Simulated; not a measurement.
Tetragonal perovskite BaTiO₃ (room-temperature form, which distorts further on cooling) was calculated with revPBE (PAW).

Numerical settings: plane-wave cutoff 520 eV, 8×8×8 k mesh, Fermi–Dirac smearing 0.01 eV, no spin polarisation, scalar-relativistic PAW data made under PBE.

Computed at the level's own relaxed cell (a = 3.990 Å, c = 4.353 Å), which is far more elongated along the polar axis than the real crystal, a known overshoot of such GGAs in polar perovskites.

Q: Give the computed bulk modulus B0, band gap, smallest direct gap on the k points sampled and pressure derivative B′ of the bulk modulus.

A: 
* **bulk modulus B0**: 52.6 GPa
* **band gap**: 1.85 eV
* **smallest direct gap on the k points sampled**: 2.49 eV
* **pressure derivative B′ of the bulk modulus**: 20.0

Note: the relaxation could not lower the start's symmetry, so the cell can be a saddle point above a distorted one; the bulk modulus comes from volumes at which shape and atoms were relaxed, so B0 and the unusually large B′ include the response of the exaggerated polar distortion and are no guide to the real crystal's.

Spin–orbit coupling is not included.

The computed numbers hold no vibrational or temperature effects.
